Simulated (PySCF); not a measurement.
# FCI/STO-6G run of [BH4]− (SMILES [H][B-]([H])([H])[H])

Aim: the energy change on altering one bond length of [BH4]− at FCI/STO-6G, from 2 runs. 

The calculation is run with PySCF 2.14.0.

10 further runs of the same task are left out: 1 that didn't finish, 9 set aside as unsound or not needed.

## 1. The system as given

The species is [BH4]− (5 atoms), meant as a singlet with charge -1. SMILES: `[H][B-]([H])([H])[H]`. The coordinates come from a GFN2-xTB relaxation.

Bond lengths: B1–H2 1.229 Å, B1–H3 1.229 Å, B1–H4 1.229 Å, B1–H5 1.229 Å. Angles: H2–B1–H3 109.5°, H2–B1–H4 109.5°, H2–B1–H5 109.5°, H3–B1–H4 109.5°, H3–B1–H5 109.5°, H4–B1–H5 109.5°.

## 2. A single-point energy at FCI/STO-6G

Contents of start.xyz:

```xyz
5
BH4
B      0.000000    -0.000190    -0.000050
H      0.011880    -0.020580     1.229120
H      1.154650     0.011840    -0.420810
H     -0.587600     1.007810    -0.387560
H     -0.578930    -0.998880    -0.420690
```

Contents of input.py:

```python
from pyscf import gto, scf, mcscf
from pyscf import fci

mol = gto.M(
    atom='start.xyz',
    charge=-1,
    max_memory=1860,
    basis='sto-6g',
    verbose=3,
)

myscf = scf.RHF(mol)
myscf.conv_tol = 1e-10
myscf.kernel()
if not myscf.converged:
    myscf = myscf.newton().run(myscf.mo_coeff, myscf.mo_occ)

cas = mcscf.CASCI(myscf, myscf.mo_coeff.shape[-1] - 1, (mol.nelec[0] - 1, mol.nelec[1] - 1))  # full CI above the frozen core
cas.fcisolver = fci.direct_spin0.FCI(mol)  # even spin states alone
cas.kernel()
print('<S^2> = %.4f' % cas.fcisolver.spin_square(cas.ci, cas.ncas, cas.nelecas)[0])
e_tot = cas.e_tot
print('E(%s) = %.9f' % ('FCI', e_tot))
```

On the command line:

```console
$ OMP_NUM_THREADS=1 python input.py
```

Output:

```text
converged SCF energy = -26.812694926634
CASCI E = -26.8817086100973  E(CI) = -11.6651406340663  S^2 = 0.0000000
<S^2> = 0.0000
E(FCI) = -26.881708610
```

It took 0.62 s on 1 thread of Arm Neoverse V2, shared host; peak memory 0.12 GiB.

## 3. The distorted shape

Contents of input.py:

```python
from pyscf import gto, mcscf
from pyscf import fci

molecule = gto.Mole()
molecule.atom = [
    ('B', (0.470091, -0.806609, 0.309965)),
    ('H', (0.481971, -0.826999, 1.539135)),
    ('H', (1.624741, -0.794579, -0.110795)),
    ('H', (-0.587600, 1.007810, -0.387560)),
    ('H', (-0.108839, -1.805299, -0.110675)),
]
molecule.charge = -1
molecule.max_memory = 1860
molecule.basis = 'sto-6g'
molecule.verbose = 3
molecule.spin = 0
molecule.build()

mf = molecule.RHF()
mf.conv_tol = 1e-10
mf.kernel()
if not mf.converged:
    mf = mf.newton().run(mf.mo_coeff, mf.mo_occ)

cas = mcscf.CASCI(mf, mf.mo_coeff.shape[-1] - 1, (molecule.nelec[0] - 1, molecule.nelec[1] - 1))  # full CI above the frozen core
cas.fcisolver = fci.direct_spin0.FCI(molecule)  # even spin states alone
cas.kernel()
print('<S^2> = %.4f' % cas.fcisolver.spin_square(cas.ci, cas.ncas, cas.nelecas)[0])
e_tot = cas.e_tot
print('E(%s) = %.9f' % ('FCI', e_tot))
```

On the command line:

```console
$ OMP_NUM_THREADS=1 python input.py
```

Output:

```text
converged SCF energy = -26.628104040338
CASCI E = -26.7349068425689  E(CI) = -10.7070623953176  S^2 = 0.0000000
<S^2> = 0.0000
E(FCI) = -26.734906843
```

Run time: 0.62 s. Hardware: 1 thread of Arm Neoverse V2, shared host; peak memory 0.12 GiB.

## 4. Results

Level: FCI/STO-6G, 1 core orbital frozen.

| quantity | value |
| --- | --- |
| first shape: total energy | -26.88171 Eh |
| first shape: HOMO energy (Hartree–Fock orbitals) | -2.28 eV |
| first shape: LUMO energy (Hartree–Fock orbitals) | 28.38 eV |
| first shape: HOMO–LUMO gap (to an unbound level, set by the basis) | 30.65 eV |
| first shape: correlation energy (1 core orbital frozen) | -69.0 mEh |
| distorted shape: total energy | -26.73491 Eh |
| distorted shape: HOMO energy (Hartree–Fock orbitals) | 1.80 eV |
| distorted shape: LUMO energy (Hartree–Fock orbitals) | 15.46 eV |
| distorted shape: HOMO–LUMO gap (to an unbound level, set by the basis) | 13.66 eV |
| distorted shape: correlation energy (1 core orbital frozen) | -106.8 mEh |
| energy change with the B1–H4 bond stretched from 1.229 to 2.213 Å | 3.995 eV |

What this shows: With the B1–H4 bond stretched from 1.229 to 2.213 Å the energy rises by 3.99 eV (92 kcal/mol). The first shape isn't relaxed at this level, so the change isn't measured from a minimum. The minimal basis adds a large error of its own. Mulliken charges (first shape) of the mean-field density run from -0.23 on H2 to -0.08 on B1; they depend strongly on the basis. Mulliken charges (distorted shape) of the mean-field density run from -0.49 on H4 to +0.04 on B1; they depend strongly on the basis. The HOMO (distorted shape) lies at positive energy, 1.80 eV: the electron is unbound at this level or held by a compact basis; values depend on the basis.
